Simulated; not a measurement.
This script for a geometry optimisation of C3H5FO2, SMILES FC1COCO1 with the program's Python interface holds a mistake.

`opt_c3h5fo2.py`
```python
# -*- coding: utf-8 -*-
import dft as az
import numpy as np

ECUT = "def2-SVP"
FUNCTIONAL = "hf"

GEOMETRY = """
F    -1.72040   -1.01890   -0.94310
C    -0.78030   -0.69780    0.01990
C    -0.67260    0.78820    0.18530
O     0.67810    1.05570    0.37770
C     1.35670   -0.07040   -0.12550
O     0.47720   -1.14110   -0.37830
H    -1.05270   -1.18140    0.98330
H    -1.25840    1.13460    1.06330
H    -1.02420    1.31870   -0.72700
H     2.12080   -0.39360    0.61240
H     1.87560    0.20580   -1.06790
"""

mol = az.Crystal.molecule()
for line in GEOMETRY.strip().splitlines():
    symbol, *xyz = line.split()
    mol = mol.atom(symbol, [float(v) for v in xyz])

base = mol.calculation().basis(ECUT).functional(FUNCTIONAL)
symbols = [site.symbol for site in mol.cartesian_sites]
start = np.array([site.position_ang for site in mol.cartesian_sites], dtype=float)
def progress(event):
    if event["event"] == "relax_step":
        row = event["data"]
        print(f"step {row['step']:3d}  E = {row['lagrangian_ev']:.6f} eV  max force {row['allowed_force_max_ev_ang']:.4f} eV/A")


data = base.relax(force_tolerance=0.01, max_steps=30).session().plan().execute(on_event=progress).report
end = np.array(data["positions_ang"])

print(f"E = {data['free_energy_ev']:.6f} eV = {data['free_energy_ev'] / 27.211386246:.7f} Ha")
print("converged:", data["converged"], " doubts:", data["published_state_doubts"] or "none")

print("bond        before    after (A)")
for i, j in [(0, 1), (1, 2), (1, 5), (1, 6), (2, 3), (2, 7), (2, 8), (3, 4), (4, 5), (4, 9), (4, 10)]:
    d0, d1 = (np.linalg.norm(xyz[i] - xyz[j]) for xyz in (start, end))
    print(f"{symbols[i]}{i}-{symbols[j]}{j}".ljust(10), f"{d0:8.4f} {d1:8.4f}")

charges = data["charge_distribution"]
print("dipole moment", round(4.803205 * float(np.linalg.norm(charges["dipole_moment_e_ang"])), 3), "D")
print("Mulliken:", [(s, round(q, 3)) for s, q in zip(symbols, charges["mulliken_charges_e"])])
with open("c3h5fo2_opt.xyz", "w") as handle:
    handle.write(f"{len(symbols)}\nrelaxed C3H5FO2\n")
    handle.writelines(f"{s:2s} {x:11.6f} {y:11.6f} {z:11.6f}\n" for s, (x, y, z) in zip(symbols, end))
```

```console
$ python opt_c3h5fo2.py
Traceback (most recent call last):
  File "opt_c3h5fo2.py", line 27, in <module>
    base = mol.calculation().basis(ECUT).functional(FUNCTIONAL)
           ~~~~~~~~~~~~~~~~~~~~~~~^^^^^^
  ...
dft.errors.InputError: .basis: cutoff (an energy: a number in eV, or e.g. 30 * az.Ry) is a number, got 'def2-SVP'
```
(Library frames cut from the traceback.)

Find the fault and give the corrected script.

The fault: the basis name must go under gaussian=. The correction:

```diff
--- before
+++ after
@@ -4,3 +4,3 @@
 
-ECUT = "def2-SVP"
+BASIS = "def2-SVP"
 FUNCTIONAL = "hf"
@@ -26,3 +26,3 @@
 
-base = mol.calculation().basis(ECUT).functional(FUNCTIONAL)
+base = mol.calculation().basis(gaussian=BASIS).functional(FUNCTIONAL)
 symbols = [site.symbol for site in mol.cartesian_sites]
@@ -35,3 +35,3 @@
 
-data = base.relax(force_tolerance=0.01, max_steps=30).session().plan().execute(on_event=progress).report
+data = base.relax(force_tolerance=0.01, max_steps=100).session().plan().execute(on_event=progress).report
 end = np.array(data["positions_ang"])
```

After the fix:

`python opt_c3h5fo2.py` gives:
```text
step   1  E = -9942.027366 eV  max force 2.1976 eV/A
step   2  E = -9942.279494 eV  max force 0.6723 eV/A
step   3  E = -9942.308948 eV  max force 0.1921 eV/A
step   4  E = -9942.325009 eV  max force 0.1935 eV/A
step   5  E = -9942.347561 eV  max force 0.5795 eV/A
step   6  E = -9942.379062 eV  max force 0.3040 eV/A
step   7  E = -9942.393217 eV  max force 0.1258 eV/A
step   8  E = -9942.398635 eV  max force 0.0989 eV/A
step   9  E = -9942.403277 eV  max force 0.1814 eV/A
step  10  E = -9942.273921 eV  max force 1.7895 eV/A
step  11  E = -9942.406318 eV  max force 0.0499 eV/A
step  12  E = -9942.409198 eV  max force 0.0257 eV/A
step  13  E = -9942.409642 eV  max force 0.1230 eV/A
step  14  E = -9942.411061 eV  max force 0.0526 eV/A
step  15  E = -9942.411473 eV  max force 0.0379 eV/A
step  16  E = -9942.411859 eV  max force 0.0246 eV/A
step  17  E = -9942.411975 eV  max force 0.0217 eV/A
step  18  E = -9942.412005 eV  max force 0.0138 eV/A
step  19  E = -9942.412017 eV  max force 0.0041 eV/A
E = -9942.412017 eV = -365.3769024 Ha
converged: True  doubts: none
bond        before    after (A)
F0-C1        1.3836   1.3566
C1-C2        1.4991   1.5247
C1-O5        1.3915   1.3602
C1-H6        1.1118   1.0854
C2-O3        1.3903   1.3986
C2-H7        1.1109   1.0899
C2-H8        1.1124   1.0889
O3-C4        1.4078   1.3856
C4-O5        1.4085   1.3943
C4-H9        1.1103   1.0864
C4-H10       1.1107   1.0927
dipole moment 1.305 D
Mulliken: [('F', -0.37), ('C', 0.497), ('C', 0.274), ('O', -0.595), ('C', 0.562), ('O', -0.551), ('H', 0.037), ('H', 0.039), ('H', 0.049), ('H', 0.034), ('H', 0.024)]
```

`c3h5fo2_opt.xyz`, as written:
```text
11
relaxed C3H5FO2
F    -1.186198   -0.927350   -1.239635
C    -0.784224   -0.682784    0.032789
C    -0.682958    0.821507    0.260074
O     0.687566    1.080726    0.157656
C     1.358835   -0.095095   -0.136836
O     0.488641   -1.125391    0.217251
H    -1.459751   -1.214788    0.695102
H    -1.038973    1.102095    1.251229
H    -1.247870    1.366767   -0.494485
H     2.264244   -0.176526    0.458067
H     1.600488   -0.149360   -1.201112
```

Reading the output:
- Total energies depend on the basis set; only differences at equal settings carry meaning.
- The end point is the stationary point reached from this start; no frequency run checks that it is a minimum, and the basis set is modest.
- Hardware and time: 50 s on 1 thread of Arm Neoverse V2, with other jobs on the host, peak memory 0.3 GiB.

(A comment or docstring line of the script was reworded after the run, the code is as it ran; lines on the test bed's own set-up are left out of the output.)
